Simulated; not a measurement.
# Which method gave which barrier?

Saddle point of C$_{2}$H$_{6}$FO (charge -1), closed shell ([C₂H₅F ([CH3][CH2][F]) + OH]⁻ → [C₂H₄ ([CH2][CH2]) + H₂O + F]⁻; bonds formed: H4–O5; bonds broken: C3–H4; bonds weakened to dative contacts: F1–C2), PBE0-D4/def2-TZVPD structure:

```tsv
atom	x (Å)	y (Å)	z (Å)
F1	-1.1978	-2.0798	-0.6967
C2	-0.3860	-1.0952	0.0328
C3	-0.4073	0.2718	-0.4818
H4	0.4258	1.0299	0.3405
O5	1.1619	1.7185	1.0893
H6	-0.7738	-1.1596	1.0546
H7	0.6171	-1.5345	0.0064
H8	-0.0184	0.3363	-1.5058
H9	-1.4072	0.7193	-0.4383
H10	1.9856	1.7932	0.5989
```

Computed with an electronic-structure code (basis: def2-TZVPPD, with def2-QZVPPD for the basis limit); correlated methods freeze the cores. B3LYP uses VWN-RPA correlation. Extrapolation: Hartree–Fock as exp(−7.88 √X), correlation as X^−2.97. Four methods, as single points on the PBE0-D4 structures, gave these electronic barriers from the start structure: 0.049, 0.227, 0.362, 0.624 eV.

(1) The methods were, in alphabetical order, B3LYP-D4, BHLYP-D4, HF, PBE-D4. Which gave which? (Judge from chemistry; the calculation decides.)

No T1 diagnostic of these runs exceeds 0.016.

## Answers

(1) The calculation gives: PBE-D4 0.049; B3LYP-D4 0.227; BHLYP-D4 0.362; HF 0.624 eV. For comparison, CCSD(T) at an estimated basis limit (MP2 extrapolated from triple and quadruple zeta, plus CCSD(T) − MP2 in triple zeta) gives 0.327 eV.

Labels in which every atom is bracketed show which atoms are joined, not bond orders.

For scale, one of the runs: CCSD(T)/def2-TZVPPD, 256 basis functions, launched by `dft run in.yaml --threads 4 --pin off --events-out ev --progress --plain --max-ram 9574MiB`. Hardware: 4 CPU threads of an Arm Neoverse N1, shared host. Wall time 4.5 min; peak host memory 6.2 GiB.
